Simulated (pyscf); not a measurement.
`[CH3][Al]([CH3])[Cl]` → `[CH3][CH3]` + `[Al][Cl]` [singlet], a 1,1-elimination (singlet surface; Al–C, Al–C broken, C–C formed). Single points on ωB97X-D3(BJ)/def2-SVP structures (PySCF, gas phase). Correlated levels are frozen-core, on RHF or UHF. ΔMP2 is the change of the MP2 total energy from the triple- to the quadruple-zeta basis. Energies in eV from the reactant's lowest minimum found.

GFN2-xTB: tblite. 

**Question.** In single points GFN2-xTB puts the saddle at 4.13 eV and the reaction energy at +1.02 eV. Should these be trusted to within a few kcal/mol? Compare with CCSD(T)/def2-TZVPP + ΔMP2(QZVPP).

**Answer.** CCSD(T)/def2-TZVPP + ΔMP2(QZVPP) gives ΔE‡ = 4.52 eV and ΔE = +1.11 eV. GFN2-xTB lies 0.39 eV under it in the barrier and 0.09 eV under it in the reaction energy, so on this step it does not hold to within 0.13 eV. CCSD(T)/def2-TZVPP + ΔMP2(QZVPP) has limits of its own. The same reactants have a lower exit, to CH₃• + [H₃C–Al–Cl]• (no saddle counted: cutting one bond costs +3.80 eV at ωB97M-D3(BJ)/def2-TZVP, against +4.77 eV here). One saddle was located; it need not be the lowest between these sides. A restricted solution here is unstable towards spin polarisation, so biradical character is likely and single-reference numbers are less safe. The CCSD(T) − MP2 part came from the unnamed code, without density fitting, on the same reference. The largest closed-shell T1 diagnostic is 0.032, which may signal static correlation.
